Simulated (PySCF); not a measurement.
Geometry:
```tsv
atom	x (Å)	y (Å)	z (Å)
C1	2.356	-0.388	-0.861
C2	1.275	-0.134	0.177
C3	-0.120	-0.041	-0.424
C4	-1.216	0.201	0.601
C5	-2.588	0.327	-0.041
O6	-1.179	-0.876	1.513
H7	3.353	-0.461	-0.399
H8	2.174	-1.328	-1.406
H9	2.395	0.421	-1.609
H10	1.274	-0.935	0.932
H11	1.496	0.799	0.725
H12	-0.156	0.769	-1.173
H13	-0.356	-0.976	-0.963
H14	-0.984	1.152	1.128
H15	-2.627	1.173	-0.744
H16	-3.367	0.492	0.721
H17	-2.838	-0.595	-0.589
H18	-1.825	-0.704	2.205
```

Geometry: PBE0-D3(BJ)/def2-SVP; GIAO shifts from PySCF, gas phase, non-relativistic, averaged over equivalent atoms.

At PBE0/pcSseg-1 (162 basis functions, 13 s wall time on 1 thread of an x86-64 server CPU, shared host):
```tsv
atoms	δ (ppm)
C4	69.3
C3	43.0
C5	27.9
C2	23.1
C1	16.4
O6	67.4
H14	3.54
H10	1.92
H13	1.13
H15/H16/H17	1.11
H11	1.00
H12	0.98
H7/H8/H9	0.97
H18	0.03
```

References, each an isolated molecule treated in the same way: 13C (σ = 184.41 ppm) and 1H (σ = 31.27 ppm) vs TMS; 17O (σ = 334.56 ppm) vs H2O.

Task: What do these become at B3LYP/pcSseg-1?

Result: 
```tsv
atoms	δ at B3LYP/pcSseg-1	change
C4	71.7	+2.4
C3	44.9	+1.9
C5	28.8	+0.9
C2	24.7	+1.6
C1	17.1	+0.7
O6	73.3	+5.9
H14	3.59	+0.05
H10	1.95	+0.03
H13	1.14	+0.01
H15/H16/H17	1.13	+0.02
H11	1.03	+0.03
H12	1.03	+0.05
H7/H8/H9	0.99	+0.02
H18	0.06	+0.03
```

References, each an isolated molecule treated in the same way: TMS for 13C (σref 179.24) and 1H (σref 31.38); 17O (σref 334.04) vs H2O.

The largest change is at O6 (alcohol oxygen). Cost: 162 basis functions, 13 s wall time on 1 thread of an x86-64 server CPU, shared host. The order of the carbon signals is the same at both levels.

Experimental scales use liquid or dissolved standards, which lie at an offset from isolated H2O (liquid H2O: subtract about 36 ppm).
